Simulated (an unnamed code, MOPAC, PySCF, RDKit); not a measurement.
Pair of molecules: HCl (SMILES Cl) (first 2 atoms) with H2S (SMILES S); geometry from B3LYP-D3(BJ)/def2-TZVP, rigid monomers moved along the line of their centres of mass till H2···S3 is 2.15 Å.
(charge 0, multiplicity 1):
```xyz
5

Cl    -0.23467     0.31585    -0.70187
H     -0.51165     0.48620     0.55672
S     -0.86261     0.59822     2.67389
H      0.43139     0.36367     2.94816
H     -1.17716    -0.70630     2.73696
```

```tsv
level	interaction energy (kcal/mol)	minus MP2/CBS(aug-cc-pV(T+d)Z, aug-cc-pV(Q+d)Z) + ΔCCSD(T)/aug-cc-pV(T+d)Z	cost
UFF	24.79	27.23	-
PM6	0.53	2.97	-
HF/3-21G (no counterpoise)	-0.98	1.46	-
HF/6-31G*	2.00	4.44	-
PBE-D4/def2-TZVPPD	-4.66	-2.22	×1
r2SCAN-D4/def2-TZVPPD	-3.87	-1.43	×2
B3LYP/3-21G (no counterpoise)	-4.78	-2.35	-
PBE0/def2-TZVPPD	-3.24	-0.80	×2
wB97X-V/def2-TZVPPD	-2.52	-0.08	×3
wB97M-V/def2-TZVPPD	-2.32	0.11	×4
MP2/6-31G* (no counterpoise)	-1.32	1.12	-
MP2/CBS(aug-cc-pV(T+d)Z, aug-cc-pV(Q+d)Z)	-3.32	-0.88	-
CCSD(T)/aug-cc-pV(T+d)Z	-1.88	0.56	×20
MP2/CBS(aug-cc-pV(T+d)Z, aug-cc-pV(Q+d)Z) + ΔCCSD(T)/aug-cc-pV(T+d)Z	-2.44	0.00	×20
```

 The comparison column counts from a level with limits of its own.

The rows run from -4.78 (B3LYP/3-21G (no counterpoise)) to 24.79 kcal/mol (UFF). The 3 functionals in def2-TZVPPD without D3 or D4 span 0.91, from PBE0 to wB97M-V.

Interaction energies are E(AB) − E(A) − E(B) at the monomers' geometry in the complex; basis-set methods are counterpoise corrected. Rows marked so take none. RDKit's UFF carries no charges.

Frozen-core correlation. CBS: X⁻³ extrapolation of the correlation energy, Hartree–Fock from the larger set. Rows in 3-21G, 6-31G* carry no dispersion term and start afresh at each structure (6-31G* with six Cartesian d functions). MP2/6-31G* freezes PySCF's default core. The state that PM6 reach isn't checked.

The values were computed with the unnamed code with Gaussian orbitals; MOPAC for PM6 (differences of heats of formation); PySCF for 3-21G rows, 6-31G* rows, the dispersion terms; RDKit for the force fields. Each number belongs to the level named beside it.

Costs are rough ratios of core time to PBE/def2-TZVPPD (about 3 s over the structures, on one shared machine); a dash marks a level with no comparable run of its own.
